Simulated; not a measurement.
The gradient vanishes at this geometry of SiH4.

```xyz
5

Si     0.0000     0.0000     0.0000
H     -0.1736     1.2186    -0.8132
H     -0.7539     0.1385     1.2606
H      1.4316    -0.1902     0.3016
H     -0.5041    -1.1670    -0.7487
```
Charge 0, spin multiplicity 1.

Problem. Minimum or saddle, according to Hartree-Fock/def2-TZVP, restricted as run?

Solution. Minimum. Modes (cm⁻¹): 1011, 1011, 1011, 1043, 1043, 2323, 2323, 2323, 2336.
